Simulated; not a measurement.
# How the Voigt–Reuss–Hill shear modulus of rock-salt KCl moves with the method

No measured value is used here.

```csv
level (code),value (GPa),cell (Å³/atom)
LDA,(withheld),28.04
PBE,9.22,32.48
PBEsol,(withheld),30.41
r²SCAN,10.4,31.15
HSE06,9.72,31.93
PBE0,9.73,31.86
```

Problem. Complete the blanks.

Solution. 
- LDA, value (GPa): 11.8
- PBEsol, value (GPa): 10.0

Each level is taken at its own relaxed cell. Cutoffs differ between the levels. The program's density-functional and Hartree–Fock values are scalar-relativistic unless marked +SOC, with PAW data made under PBE.
